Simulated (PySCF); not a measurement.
Gas-phase reaction: 2 CH2CF2 + 2 SiH3F ⇌ CH3SiF3 + (CH3)2Si + CHF3

Computed with PySCF and rigid-rotor harmonic-oscillator thermochemistry at 1 bar. † marks an energy on the PBE0/def2-TZVP geometry and frequencies; other levels use their own. 6-31G* has spherical d functions here. All species are closed-shell singlets. No R ln 2 is added for the mirror-image form of (CH3)2Si. (CH3)2Si: computed as isolated molecules; such fragments, hydroxides, amides, oligomers or adducts are transient or little studied in the gas. The harmonic model lacks anharmonicity and excited electronic states, which grow with temperature; levels with a mode under 35 cm⁻¹ are left out. Internal rotation in CH3SiF3, (CH3)2Si is treated as a harmonic vibration of one conformer, which makes the entropy rough.

ΔH° and ΔS° at 298 K: BLYP/def2-TZVP† -334 kJ, -134 J/K; HF/6-31G* -385 kJ, -128 J/K; HF/def2-TZVP† -363 kJ, -134 J/K; M06-2X/def2-TZVP† -413 kJ, -134 J/K.

### Question
With the heat capacities included, give log10 K (1 bar) at 500, 800, 1000, 1400, 2500 K from BLYP/def2-TZVP†, HF/6-31G*, HF/def2-TZVP†, M06-2X/def2-TZVP†.

### Answer
```json
[
 {"T (K)": "500", "BLYP/def2-TZVP†": "27.9", "HF/6-31G*": "33.6", "HF/def2-TZVP†": "31.0", "M06-2X/def2-TZVP†": "36.2"},
 {"T (K)": "800", "BLYP/def2-TZVP†": "15.0", "HF/6-31G*": "18.7", "HF/def2-TZVP†": "16.9", "M06-2X/def2-TZVP†": "20.1"},
 {"T (K)": "1000", "BLYP/def2-TZVP†": "10.7", "HF/6-31G*": "13.7", "HF/def2-TZVP†": "12.2", "M06-2X/def2-TZVP†": "14.8"},
 {"T (K)": "1400", "BLYP/def2-TZVP†": "5.8", "HF/6-31G*": "8.0", "HF/def2-TZVP†": "6.8", "M06-2X/def2-TZVP†": "8.7"},
 {"T (K)": "2500", "BLYP/def2-TZVP†": "0.4", "HF/6-31G*": "1.9", "HF/def2-TZVP†": "1.1", "M06-2X/def2-TZVP†": "2.1"}
]
```
